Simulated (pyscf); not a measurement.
**Substitution at C: Cl–CH₂–Cl + methyl (CH₃•) → Cl atom (Cl•) + chloroethane (H₃C–CH₂–Cl)**

Gas phase, doublet surface, charge 0. Bonds broken: Cl1–C2. Bonds formed: C2–C6. Structures and frequencies: ωB97X-D3(BJ)/def2-SVP in PySCF.

Transition state (Å):

```xyz
9

Cl    -1.0370    -1.4526     2.0709
C     -0.7951    -0.4628     0.1864
Cl    -0.8633    -1.7682    -0.9589
H      0.1897    -0.1593     0.5369
H     -1.7263     0.0570     0.4045
C     -0.5293     1.0732    -1.1517
H      0.4029     0.7815    -1.6456
H     -1.4268     0.9875    -1.7725
H     -0.4722     1.9683    -0.5222
```

One imaginary mode, 1021i cm⁻¹; descent along it reached the two sides named, in the forms told below.

| bond | change | reactant side (Å) | saddle | product side |
|---|---|---|---|---|
| Cl1–C2 | breaks | 1.767 | 2.142 | 3.3 |
| C2–C6 | forms | 3.4 | 2.054 | 1.515 |

Electronic energies relative to the separated reactants (kJ/mol):

```
level                   barrier  reaction energy  reverse barrier
----------------------  -------  ---------------  ---------------
ωB97X-D3(BJ)/def2-TZVP    127.9            -58.7            186.6
PBE/def2-TZVP              92.0            -42.8            134.8
r²SCAN/def2-TZVP          104.7            -37.4            142.1
B3LYP-D3(BJ)/def2-TZVP    105.8            -56.0            161.8
PBE0-D3(BJ)/def2-TZVP     111.9            -52.2            164.0
M06-2X/def2-TZVP          122.8            -57.9            180.8
ωB97M-D3(BJ)/def2-TZVP    126.2            -58.9            185.1
HF/def2-TZVP              194.2            -74.8            269.0
```

With ωB97M-D3(BJ)/def2-TZVP energies and thermal terms (ideal gas, 1 atm, RRHO with modes under 100 cm⁻¹ raised to 100, one conformer, R ln 2 for rigid chiral ones), in kJ/mol:

```json
[
 {"T (K)": "298", "ΔH‡": "132.0", "ΔG‡": "171.8", "ΔH": "-42.0", "ΔG": "-32.5"},
 {"T (K)": "600", "ΔH‡": "132.8", "ΔG‡": "212.0", "ΔH": "-43.4", "ΔG": "-22.1"},
 {"T (K)": "900", "ΔH‡": "134.7", "ΔG‡": "251.2", "ΔH": "-42.5", "ΔG": "-11.5"},
 {"T (K)": "1200", "ΔH‡": "137.0", "ΔG‡": "289.6", "ΔH": "-40.3", "ΔG": "-1.5"}
]
```

On the product side the descent ends in what is likely a three-electron adduct, which functionals tend to overbind, 27.8 kJ/mol under the separated species and 214.3 kJ/mol under the saddle at ωB97X-D3(BJ)/def2-TZVP. This is the saddle that the search found; another between the same sides may lie lower. The angle at the attacked C is 159°. Left out: orbital degeneracy and the spin-orbit lowering of Cl.
